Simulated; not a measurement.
Stretching the P1–H2 bond in PH3 (SMILES P) (multiplicity 1 held, fragments rigid). Energies count from the point at 1.419 Å.
Geometry at that point (charge 0, multiplicity 1):
```xyz
4

P     -0.0010     0.0001     0.1282
H     -0.4809     1.0879    -0.6459
H      1.1907    -0.1237    -0.6315
H     -0.6944    -0.9657    -0.6460
```

R- and RO- levels are restricted; in cc, def2 and unpolarised 6-31G sets they are followed outwards from rest. U- levels take the lowest unrestricted solution at each point, which mixes spins at long bonds. Active spaces are followed from a long bond inwards. Curves can end on different states.

Correlated levels freeze the cores.

The values were computed with Gaussian orbitals.

Energies in kcal/mol.

| R (Å) | R-CCSD/cc-pV(D+d)Z | U-CCSD/cc-pV(D+d)Z | CASSCF(2,2)/cc-pV(D+d)Z | FIC-MRCISD+Q on CASSCF(2,2)/cc-pV(D+d)Z |
|---|---|---|---|---|
| 1.135 | 33.7 | 33.7 | ___ | 33.8 |
| 1.277 | 6.8 | 6.8 | 7.9 | 6.9 |
| 1.419 | 0.0 | 0.0 | 0.0 | 0.0 |
| 1.561 | 3.7 | 3.7 | 2.6 | 3.6 |
| 1.703 | 12.6 | 12.6 | 10.2 | 12.2 |
| 1.915 | 29.0 | 29.0 | 24.7 | 28.2 |
| 2.128 | 45.1 | 45.9 | 38.9 | 43.6 |
| 2.483 | 66.1 | 67.5 | ___ | 62.9 |
| 2.838 | 79.0 | 77.6 | ___ | 73.7 |
| 3.263 | 86.8 | 80.9 | 72.5 | 79.4 |
| 3.831 | 90.6 | 81.7 | 74.6 | 81.7 |
| 4.540 | 91.9 | 81.9 | 75.1 | 82.2 |

Some entries are withheld; supply them.


- 1.135, CASSCF(2,2)/cc-pV(D+d)Z: 35.7
- 2.838, CASSCF(2,2)/cc-pV(D+d)Z: 67.2
- 2.483, CASSCF(2,2)/cc-pV(D+d)Z: 57.0

Doubts at one or more of the structures used: a restricted determinant that unrestricted orbitals would lower (R-CCSD/cc-pV(D+d)Z); other coupled-cluster roots lie near (R-CCSD/cc-pV(D+d)Z); T1 above 0.05 (R-CCSD/cc-pV(D+d)Z, U-CCSD/cc-pV(D+d)Z); a spin-contaminated determinant (U-CCSD/cc-pV(D+d)Z).
